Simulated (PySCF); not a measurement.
# How the numerical set-up moves the result for NaC⁻ (triplet), part 2 of 3

PySCF 2.14.0; each run moves one setting of the base script, with the edits that it forces.

### 4 Def2-svp

Run 2 changes basis set: def2-svpd → def2-svp.

input.py

```python
from pyscf import gto, scf, mcscf, mrpt

mol = gto.M(
    atom='Na 0 0 0; C 0 0 2.504',
    basis='def2-svp',
    charge=-1,
    spin=2,
    verbose=4,
)
mf = scf.ROHF(mol)
mf.kernel()
mc = mcscf.CASSCF(mf, 6, 6)
mc.kernel()
mc.analyze()
mrpt.NEVPT(mc).kernel()
mf.dip_moment()
print('orbital energies (hartree):', mf.mo_energy[..., max(0, mol.nelec[1]-3):mol.nelec[0]+3].round(4))
```

Command:

```bash
OMP_NUM_THREADS=1 python input.py
```

What it wrote:

```text
PySCF version 2.14.0

[INPUT] verbose = 4
[INPUT] num. atoms = 2
[INPUT] num. electrons = 18
[INPUT] charge = -1
[INPUT] spin (= nelec alpha-beta = 2S) = 2
[INPUT] symmetry False subgroup None
[INPUT] Mole.unit = angstrom
[INPUT] Symbol           X                Y                Z      unit          X                Y                Z       unit  Magmom
[INPUT]  1 Na     0.000000000000   0.000000000000   0.000000000000 AA    0.000000000000   0.000000000000   0.000000000000 Bohr   0.0
[INPUT]  2 C      0.000000000000   0.000000000000   2.504000000000 AA    0.000000000000   0.000000000000   4.731874215911 Bohr   0.0

nuclear repulsion = 13.9479616296805
number of shells = 13
number of NR pGTOs = 57
number of NR cGTOs = 29
basis = def2-svp
ecp = {}

******** <class 'pyscf.scf.rohf.ROHF'> ********
method = ROHF
initial guess = minao
damping factor = 0
level_shift factor = 0
DIIS = <class 'pyscf.scf.diis.CDIIS'>
diis_start_cycle = 1
diis_space = 8
diis_damp = 0
SCF conv_tol = 1e-09
SCF conv_tol_grad = None
SCF max_cycles = 50
direct_scf = True
direct_scf_tol = 1e-13
num. doubly occ = 8  num. singly occ = 2
Set gradient conv threshold to 3.16228e-05
init E= -199.029743467011
  HOMO = -0.063391918941757  LUMO = -0.0222781759652197  gap/eV = 1.11876
cycle= 1 E= -199.367955956255  delta_E= -0.338  |g|= 0.168  |ddm|= 0.983

WARN: HOMO 0.22482293600175 >= LUMO 0.185041639233218

cycle= 2 E= -199.334071501826  delta_E= 0.0339  |g|= 0.266  |ddm|= 0.86
  HOMO = 0.128454428139845  LUMO = 0.168546271924948  gap/eV = 1.09095
cycle= 3 E= -199.404631066359  delta_E= -0.0706  |g|= 0.0693  |ddm|= 0.534
  HOMO = 0.112325144338163  LUMO = 0.179351105031039  gap/eV = 1.82387
cycle= 4 E= -199.414912735111  delta_E= -0.0103  |g|= 0.0303  |ddm|= 0.32
  HOMO = 0.080877337229497  LUMO = 0.182313743469735  gap/eV = 2.76023
cycle= 5 E= -199.417972832354  delta_E= -0.00306  |g|= 0.0145  |ddm|= 0.325
  HOMO = 0.0769931892306764  LUMO = 0.179800129465056  gap/eV = 2.79752
cycle= 6 E= -199.41836856816  delta_E= -0.000396  |g|= 0.00624  |ddm|= 0.0688
  HOMO = 0.0714653722956608  LUMO = 0.182097272215808  gap/eV = 3.01045
cycle= 7 E= -199.418512079215  delta_E= -0.000144  |g|= 0.00191  |ddm|= 0.0841
  HOMO = 0.0718093703244167  LUMO = 0.1810897572752  gap/eV = 2.97367
cycle= 8 E= -199.418520740077  delta_E= -8.66e-06  |g|= 0.00105  |ddm|= 0.0135
  HOMO = 0.0713128759345104  LUMO = 0.181227864418882  gap/eV = 2.99094
cycle= 9 E= -199.418523912029  delta_E= -3.17e-06  |g|= 0.00013  |ddm|= 0.00733
  HOMO = 0.0712405346714289  LUMO = 0.181248584700571  gap/eV = 2.99347
cycle= 10 E= -199.418523933513  delta_E= -2.15e-08  |g|= 8.15e-05  |ddm|= 0.000383
  HOMO = 0.0712766610846641  LUMO = 0.181230762474252  gap/eV = 2.99200
cycle= 11 E= -199.418523956603  delta_E= -2.31e-08  |g|= 4.71e-06  |ddm|= 0.000462
  HOMO = 0.0712805177188441  LUMO = 0.181230489973235  gap/eV = 2.99189
cycle= 12 E= -199.418523956618  delta_E= -1.58e-11  |g|= 5.59e-07  |ddm|= 1.02e-05
  HOMO = 0.0712802766145877  LUMO = 0.181230495657783  gap/eV = 2.99190
Extra cycle  E= -199.418523956618  delta_E= 5.68e-14  |g|= 1.97e-07  |ddm|= 4.09e-06
converged SCF energy = -199.418523956618

******** <class 'pyscf.mcscf.mc1step.CASSCF'> ********
CAS (4e+2e, 6o), ncore = 6, nvir = 17
max_cycle_macro = 50
max_cycle_micro = 4
conv_tol = 1e-07
conv_tol_grad = None
orbital rotation max_stepsize = 0.02
orbital rotation threshold for CI restart = 0.01
augmented hessian ah_max_cycle = 30
augmented hessian ah_conv_tol = 1e-12
augmented hessian ah_linear dependence = 1e-14
augmented hessian ah_level shift = 1e-08
augmented hessian ah_start_tol = 2.5
augmented hessian ah_start_cycle = 3
augmented hessian ah_grad_trust_region = 3
kf_trust_region = 3
kf_interval = 4
ci_response_space = 4
ci_grad_trust_region = 3
with_dep4 0
natorb = False
canonicalization = True
sorting_mo_energy = False
ao2mo_level = 2
internal_rotation = False
******** <class 'pyscf.fci.direct_spin1.FCISolver'> ********
max. cycles = 50
conv_tol = 1e-08
davidson only = False
linear dependence = 1e-12
level shift = 0.001
max iter space = 12
nroots = 1
pspace_size = 400
spin = None
CASCI E = -199.470424156593  S^2 = 2.0000000
Set conv_tol_grad to 0.000316228
macro iter   1 ( 21 JK    4 micro), CASSCF E = -199.499430978354  dE = -2.90068218e-02  S^2 = 2.0000007
               |grad[o]|=0.0798  |grad[c]|=0.0299  |ddm|=0.244  |maxRot[o]|=0.221
macro iter   2 ( 21 JK    4 micro), CASSCF E = -199.503166037456  dE = -3.73505910e-03  S^2 = 2.0000116
               |grad[o]|=0.0178  |grad[c]|=0.00685  |ddm|=0.0309  |maxRot[o]|=0.308
macro iter   3 ( 16 JK    4 micro), CASSCF E = -199.503758700634  dE = -5.92663178e-04  S^2 = 2.0000469
               |grad[o]|=0.00388  |grad[c]|=0.00327  |ddm|=0.0149  |maxRot[o]|=0.217
macro iter   4 ( 12 JK    4 micro), CASSCF E = -199.503797847707  dE = -3.91470731e-05  S^2 = 2.0000539
               |grad[o]|=0.00141  |grad[c]|=0.00108  |ddm|=0.00421  |maxRot[o]|=0.0764
macro iter   5 (  3 JK    1 micro), CASSCF E = -199.503798371777  dE = -5.24070174e-07  S^2 = 2.0000517
               |grad[o]|=0.00038  |grad[c]|=0.000503  |ddm|=0.000427  |maxRot[o]|=0.00459
macro iter   6 (  3 JK    1 micro), CASSCF E = -199.503798540528  dE = -1.68751427e-07  S^2 = 2.0000497
               |grad[o]|=0.000231  |grad[c]|=0.000288  |ddm|=0.000235  |maxRot[o]|=0.0025
macro iter   7 (  3 JK    1 micro), CASSCF E = -199.503798595956  dE = -5.54276482e-08  S^2 = 2.0000480
               |grad[o]|=0.000138  |grad[c]|=0.000171  |ddm|=0.000138  |maxRot[o]|=0.00127
1-step CASSCF converged in   7 macro ( 79 JK  19 micro) steps
CASSCF canonicalization
Density matrix diagonal elements [1.98804997 1.21113131 0.99997987 0.99688385 0.79560045 0.00835456]
CASSCF energy = -199.503798595956
CASCI E = -199.503798595956  E(CI) = -6.39804196298519  S^2 = 2.0000480
Natural occ [1.99433726 1.21999781 1.         0.99987933 0.78044666 0.00533894]
Natural orbital (expansion on meta-Lowdin AOs) in CAS space
               #1        #2        #3        #4        #5
0 Na 1s          0.00082   0.00096  -0.00000  -0.00000   0.00041
0 Na 2s          0.00172   0.00680  -0.00000  -0.00000   0.00382
0 Na 3s          0.21640   0.71208  -0.00000  -0.00000   0.50725
0 Na 4s         -0.00453   0.10290   0.00000   0.00000   0.17623
0 Na 2px        -0.00000  -0.00000  -0.00025  -0.00019  -0.00000
0 Na 2py        -0.00000   0.00000   0.00020  -0.00023  -0.00000
0 Na 2pz         0.00244  -0.00115  -0.00000  -0.00000   0.00370
0 Na 3px         0.00000  -0.00000   0.08126   0.06619  -0.00000
0 Na 3py         0.00000  -0.00000  -0.06543   0.08221  -0.00000
0 Na 3pz         0.05672  -0.20756  -0.00000   0.00000  -0.34679
0 Na 3dxy        0.00025   0.00043   0.00000  -0.00000  -0.00073
0 Na 3dyz        0.00000  -0.00000  -0.03399   0.04391   0.00000
0 Na 3dz^2       0.01617   0.05366  -0.00000  -0.00000   0.05891
0 Na 3dxz        0.00000   0.00000   0.04222   0.03535  -0.00000
0 Na 3dx2-y2    -0.00006  -0.00009  -0.00000   0.00000   0.00016
1 C 1s           0.02551  -0.00069  -0.00000  -0.00000   0.00030
1 C 2s           0.96764  -0.18937  -0.00000  -0.00000  -0.02291
1 C 3s           0.08146  -0.09604   0.00000  -0.00000  -0.11409
1 C 2px          0.00000   0.00000   0.76541   0.61638  -0.00000
1 C 2py          0.00000  -0.00000  -0.61627   0.76555   0.00000
1 C 2pz         -0.07665  -0.62402   0.00000   0.00000   0.74247
1 C 3px          0.00000   0.00000   0.11157   0.08796  -0.00000
1 C 3py          0.00000   0.00000  -0.08983   0.10925   0.00000
1 C 3pz         -0.01237  -0.04287   0.00000  -0.00000   0.15173
1 C 3dxy         0.00081  -0.00053   0.00000  -0.00000   0.00042
1 C 3dyz         0.00000   0.00000   0.00230  -0.00276   0.00000
1 C 3dz^2        0.00372  -0.00326  -0.00000  -0.00000  -0.00698
1 C 3dxz         0.00000  -0.00000  -0.00286  -0.00222   0.00000
1 C 3dx2-y2     -0.00018   0.00012   0.00000   0.00000  -0.00009
               #6
0 Na 1s          0.00000
0 Na 2s          0.00000
0 Na 3s          0.00000
0 Na 4s         -0.00000
0 Na 2px        -0.00021
0 Na 2py        -0.00026
0 Na 2pz         0.00000
0 Na 3px         0.25267
0 Na 3py         0.31380
0 Na 3pz         0.00000
0 Na 3dxy       -0.00000
0 Na 3dyz        0.34487
0 Na 3dz^2       0.00000
0 Na 3dxz        0.27769
0 Na 3dx2-y2    -0.00000
1 C 1s           0.00000
1 C 2s          -0.00000
1 C 3s           0.00000
1 C 2px         -0.06250
1 C 2py         -0.07762
1 C 2pz          0.00000
1 C 3px          0.12404
1 C 3py          0.15405
1 C 3pz          0.00000
1 C 3dxy        -0.00000
1 C 3dyz        -0.59960
1 C 3dz^2        0.00000
1 C 3dxz        -0.48277
1 C 3dx2-y2     -0.00000
<mo_coeff-mcscf|mo_coeff-hf>  1      1        1.00000000
<mo_coeff-mcscf|mo_coeff-hf>  2      2        0.99974113
<mo_coeff-mcscf|mo_coeff-hf>  3      3        0.99999181
<mo_coeff-mcscf|mo_coeff-hf>  4      6        0.99972328
<mo_coeff-mcscf|mo_coeff-hf>  5      5        0.99972324
<mo_coeff-mcscf|mo_coeff-hf>  6      4        0.99992330
<mo_coeff-mcscf|mo_coeff-hf>  7      7        0.99896055
<mo_coeff-mcscf|mo_coeff-hf>  8      8        0.97581814
<mo_coeff-mcscf|mo_coeff-hf>  9      9        0.99714011
<mo_coeff-mcscf|mo_coeff-hf>  10     10       0.99780908
<mo_coeff-mcscf|mo_coeff-hf>  11     11       0.95316980
<mo_coeff-mcscf|mo_coeff-hf>  12     28      -0.64380769
<mo_coeff-mcscf|mo_coeff-hf>  13     13       0.99803045
<mo_coeff-mcscf|mo_coeff-hf>  14     14       0.96647509
<mo_coeff-mcscf|mo_coeff-hf>  15     12      -0.85335323
<mo_coeff-mcscf|mo_coeff-hf>  16     15       0.96009043
<mo_coeff-mcscf|mo_coeff-hf>  17     17       0.95589644
<mo_coeff-mcscf|mo_coeff-hf>  18     16       0.95589688
<mo_coeff-mcscf|mo_coeff-hf>  19     18       0.71701687
<mo_coeff-mcscf|mo_coeff-hf>  19     19      -0.69382809
<mo_coeff-mcscf|mo_coeff-hf>  20     20       0.99444292
<mo_coeff-mcscf|mo_coeff-hf>  21     21       0.99272689
<mo_coeff-mcscf|mo_coeff-hf>  22     22       0.86843046
<mo_coeff-mcscf|mo_coeff-hf>  23     22      -0.40613768
<mo_coeff-mcscf|mo_coeff-hf>  23     23       0.91131320
<mo_coeff-mcscf|mo_coeff-hf>  24     24       0.99783455
<mo_coeff-mcscf|mo_coeff-hf>  25     18       0.42205213
<mo_coeff-mcscf|mo_coeff-hf>  25     19       0.43615758
<mo_coeff-mcscf|mo_coeff-hf>  25     28       0.58825704
<mo_coeff-mcscf|mo_coeff-hf>  26     26       0.98585260
<mo_coeff-mcscf|mo_coeff-hf>  27     25       0.98588608
<mo_coeff-mcscf|mo_coeff-hf>  28     27       0.99992289
<mo_coeff-mcscf|mo_coeff-hf>  29     28      -0.46873560
<mo_coeff-mcscf|mo_coeff-hf>  29     29       0.88330509
** Largest CI components **
  [alpha occ-orbitals] [beta occ-orbitals]            CI coefficient
  [0 1 2 3]            [0 1]                           0.646735010562
  [0 1 2 4]            [0 3]                           0.272963369690
  [0 1 3 4]            [0 2]                          -0.271639189612
  [0 2 3 4]            [0 1]                          -0.446215541431
  [0 2 3 4]            [0 4]                          -0.459310390776
 ** Mulliken pop on meta-lowdin orthogonal AOs  **
 ** Mulliken pop  **
pop of  0 Na 1s           2.00000
pop of  0 Na 2s           1.99992
pop of  0 Na 3s           0.91305
pop of  0 Na 4s           0.03721
pop of  0 Na 2px          1.99999
pop of  0 Na 2py          1.99999
pop of  0 Na 2pz          1.99992
pop of  0 Na 3px          0.01133
pop of  0 Na 3py          0.01157
pop of  0 Na 3pz          0.15284
pop of  0 Na 3dxy         0.00000
pop of  0 Na 3dyz         0.00372
pop of  0 Na 3dz^2        0.00677
pop of  0 Na 3dxz         0.00345
pop of  0 Na 3dx2-y2      0.00000
pop of  1 C 1s            1.99998
pop of  1 C 2s            1.91275
pop of  1 C 3s            0.03469
pop of  1 C 2px           0.96576
pop of  1 C 2py           0.96582
pop of  1 C 2pz           0.91706
pop of  1 C 3px           0.02027
pop of  1 C 3py           0.02013
pop of  1 C 3pz           0.02052
pop of  1 C 3dxy          0.00000
pop of  1 C 3dyz          0.00193
pop of  1 C 3dz^2         0.00008
pop of  1 C 3dxz          0.00126
pop of  1 C 3dx2-y2       0.00000
 ** Mulliken atomic charges  **
charge of    0Na =     -0.13975
charge of    1C =     -0.86025
Mulliken spin population analysis on meta-Lowdin AOs:
 ** Mulliken pop on meta-lowdin orthogonal AOs  **
 ** Mulliken pop  **
pop of  0 Na 1s          -0.00000
pop of  0 Na 2s          -0.00002
pop of  0 Na 3s          -0.34309
pop of  0 Na 4s          -0.01673
pop of  0 Na 2px          0.00000
pop of  0 Na 2py          0.00000
pop of  0 Na 2pz          0.00001
pop of  0 Na 3px          0.00960
pop of  0 Na 3py          0.00978
pop of  0 Na 3pz         -0.06667
pop of  0 Na 3dxy         0.00000
pop of  0 Na 3dyz         0.00311
pop of  0 Na 3dz^2       -0.00305
pop of  0 Na 3dxz         0.00289
pop of  0 Na 3dx2-y2      0.00000
pop of  1 C 1s            0.00000
pop of  1 C 2s            0.00373
pop of  1 C 3s           -0.01050
pop of  1 C 2px           0.81893
pop of  1 C 2py           0.81783
pop of  1 C 2pz           0.72568
pop of  1 C 3px           0.01720
pop of  1 C 3py           0.01707
pop of  1 C 3pz           0.01192
pop of  1 C 3dxy          0.00000
pop of  1 C 3dyz          0.00143
pop of  1 C 3dz^2        -0.00002
pop of  1 C 3dxz          0.00093
pop of  1 C 3dx2-y2       0.00000
 ** Mulliken atomic charges  **
charge of    0Na =     11.40419
charge of    1C =      3.59581
spop of 0 Na 1s        -0.00000
spop of 0 Na 2s        -0.00002
spop of 0 Na 3s        -0.34309
spop of 0 Na 4s        -0.01673
spop of 0 Na 2px        0.00000
spop of 0 Na 2py        0.00000
spop of 0 Na 2pz        0.00001
spop of 0 Na 3px        0.00960
spop of 0 Na 3py        0.00978
spop of 0 Na 3pz       -0.06667
spop of 0 Na 3dxy       0.00000
spop of 0 Na 3dyz       0.00311
spop of 0 Na 3dz^2     -0.00305
spop of 0 Na 3dxz       0.00289
spop of 0 Na 3dx2-y2    0.00000
spop of 1 C 1s          0.00000
spop of 1 C 2s          0.00373
spop of 1 C 3s         -0.01050
spop of 1 C 2px         0.81893
spop of 1 C 2py         0.81783
spop of 1 C 2pz         0.72568
spop of 1 C 3px         0.01720
spop of 1 C 3py         0.01707
spop of 1 C 3pz         0.01192
spop of 1 C 3dxy        0.00000
spop of 1 C 3dyz        0.00143
spop of 1 C 3dz^2      -0.00002
spop of 1 C 3dxz        0.00093
spop of 1 C 3dx2-y2     0.00000
Mulliken atomic spins:
spin of  0Na =     -0.40419
spin of  1C =      2.40419

******** <class 'pyscf.mrpt.nevpt2.NEVPT'> ********
NEVPT2 (4e+2e, 6o), ncore = 6, nvir = 17
root = 0
Natural occ [1.99433726 1.21999781 1.         0.99987933 0.78044666 0.00533894]
Natural orbital (expansion on meta-Lowdin AOs) in CAS space
               #1        #2        #3        #4        #5
0 Na 1s          0.00082   0.00096  -0.00000  -0.00000   0.00041
0 Na 2s          0.00172   0.00680  -0.00000  -0.00000   0.00382
0 Na 3s          0.21640   0.71208  -0.00000  -0.00000   0.50725
0 Na 4s         -0.00453   0.10290   0.00000   0.00000   0.17623
0 Na 2px        -0.00000  -0.00000  -0.00025  -0.00019  -0.00000
0 Na 2py        -0.00000   0.00000   0.00020  -0.00023  -0.00000
0 Na 2pz         0.00244  -0.00115  -0.00000  -0.00000   0.00370
0 Na 3px         0.00000  -0.00000   0.08126   0.06619  -0.00000
0 Na 3py         0.00000  -0.00000  -0.06543   0.08221  -0.00000
0 Na 3pz         0.05672  -0.20756  -0.00000   0.00000  -0.34679
0 Na 3dxy        0.00025   0.00043   0.00000  -0.00000  -0.00073
0 Na 3dyz        0.00000  -0.00000  -0.03399   0.04391   0.00000
0 Na 3dz^2       0.01617   0.05366  -0.00000  -0.00000   0.05891
0 Na 3dxz        0.00000   0.00000   0.04222   0.03535  -0.00000
0 Na 3dx2-y2    -0.00006  -0.00009  -0.00000   0.00000   0.00016
1 C 1s           0.02551  -0.00069  -0.00000  -0.00000   0.00030
1 C 2s           0.96764  -0.18937  -0.00000  -0.00000  -0.02291
1 C 3s           0.08146  -0.09604   0.00000  -0.00000  -0.11409
1 C 2px          0.00000   0.00000   0.76541   0.61638  -0.00000
1 C 2py          0.00000  -0.00000  -0.61627   0.76555   0.00000
1 C 2pz         -0.07665  -0.62402   0.00000   0.00000   0.74247
1 C 3px          0.00000   0.00000   0.11157   0.08796  -0.00000
1 C 3py          0.00000   0.00000  -0.08983   0.10925   0.00000
1 C 3pz         -0.01237  -0.04287   0.00000  -0.00000   0.15173
1 C 3dxy         0.00081  -0.00053   0.00000  -0.00000   0.00042
1 C 3dyz         0.00000   0.00000   0.00230  -0.00276   0.00000
1 C 3dz^2        0.00372  -0.00326  -0.00000  -0.00000  -0.00698
1 C 3dxz         0.00000  -0.00000  -0.00286  -0.00222   0.00000
1 C 3dx2-y2     -0.00018   0.00012   0.00000   0.00000  -0.00009
               #6
0 Na 1s          0.00000
0 Na 2s          0.00000
0 Na 3s          0.00000
0 Na 4s         -0.00000
0 Na 2px        -0.00021
0 Na 2py        -0.00026
0 Na 2pz         0.00000
0 Na 3px         0.25267
0 Na 3py         0.31380
0 Na 3pz         0.00000
0 Na 3dxy       -0.00000
0 Na 3dyz        0.34487
0 Na 3dz^2       0.00000
0 Na 3dxz        0.27769
0 Na 3dx2-y2    -0.00000
1 C 1s           0.00000
1 C 2s          -0.00000
1 C 3s           0.00000
1 C 2px         -0.06250
1 C 2py         -0.07762
1 C 2pz          0.00000
1 C 3px          0.12404
1 C 3py          0.15405
1 C 3pz          0.00000
1 C 3dxy        -0.00000
1 C 3dyz        -0.59960
1 C 3dz^2        0.00000
1 C 3dxz        -0.48277
1 C 3dx2-y2     -0.00000
<CAS-nat-orb|mo-hf>  7      7        0.99590878
<CAS-nat-orb|mo-hf>  8      8        0.96131295
<CAS-nat-orb|mo-hf>  9      9        0.99393026
<CAS-nat-orb|mo-hf>  10     10       0.99398218
<CAS-nat-orb|mo-hf>  11     11       0.93983991
<CAS-nat-orb|mo-hf>  12     28      -0.64501763
Sr    (-1)',   E = -0.02617295503555
Si    (+1)',   E = -0.00001065997156
Sijrs (0)  ,   E = -0.00077990016660
Sijr  (+1) ,   E = -0.00020553265370
Srsi  (-1) ,   E = -0.00113515958005
Srs   (-2) ,   E = -0.03106023678110
Sij   (+2) ,   E = -0.00000817238112
Sir   (0)' ,   E = -0.00061507438200
Nevpt2 Energy = -0.059987690951674

WARN: System has nonzero charge -1; the dipole moment is origin-dependent.
Location of origin: [0. 0. 0.]

Dipole moment(X, Y, Z, Debye): -0.00000, -0.00000, -2.25764
orbital energies (hartree): [-1.3179 -0.491   0.0061  0.0713  0.0713  0.1812  0.2465  0.2465]
```

Wall time 1.3 s (1 thread of Arm Neoverse V2, shared host).

Outcome: E(SCF) = -199.418524 Eh (+0.2501 eV from the base), 12 cycles, E(CAS) − E(SCF) = -0.08527 Eh, NEVPT2 = -0.05999 Eh.

Natural occupations of the active orbitals: 1.99, 1.22, 1.00, 1.00, 0.78, 0.01. 2 lie more than 0.1 from a whole number, so several configurations matter.

[end of part 2 of 3]
